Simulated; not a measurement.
Isomers of C4H9Cl, relaxed with PBE0-D4/def2-TZVP; electronic energies, one conformer each and not always the lowest. Functionals use def2-TZVPP; CBS adds triple-zeta CCSD(T) − MP2 to the MP2 limit of def2-TZVPP and def2-QZVPP.

**Question.** Order them by energy at frozen-core CCSD(T)/CBS, lowest first. (Best estimate.)
A. `CCC(C)Cl`
B. `CC(C)CCl`
C. `CC(C)(C)Cl`

**Answer.** C (0.0 kJ/mol), A (12.3 kJ/mol), B (18.7 kJ/mol).

**Question.** How do ωB97M-V, B3LYP-D4, HF/CBS(def2), PBE-D4 place them (kJ/mol, against `CC(C)(C)Cl`)? (An estimate is asked.)

**Answer.** The calculation gave: 
```
    isomer  ωB97M-V  B3LYP-D4  HF/CBS(def2)  PBE-D4
`CC(C)CCl`     17.7      16.3          12.4    15.8
`CCC(C)Cl`     11.2       9.2           5.9     8.8
```

B3LYP here is the variant with VWN-RPA as its local correlation; programs differ in this.

Wall times of runs on species here: CCSD(T)/def2-TZVPP single point (3 runs), 2.6 to 4.3 min each. They ran on 4 threads of various Arm Neoverse and Intel Xeon processors. Shared hosts; development build.
